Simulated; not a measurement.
hcp Ti

All values below come from r²SCAN (PAW).

Run with plane-wave cutoff 500 eV, 18×12×1 k mesh (along the axes of the cell as run), Fermi–Dirac smearing 0.1 eV, scalar-relativistic PAW data made under PBE.

Cell: relaxed at this level.

```
Item                                    Value
----------------------------------  ---------
surface energy of the (10-10) face  2.48 J/m²
work function of the (10-10) face     3.37 eV
```

The slab of 10 atoms is relaxed and unreconstructed. Of the two ways to cut this face, it has the one with the wide gap between the first and second atomic layers; both values belong to that termination, not to the one with the narrow gap.

Cost on a shared machine: around 30 core-minutes (rough).
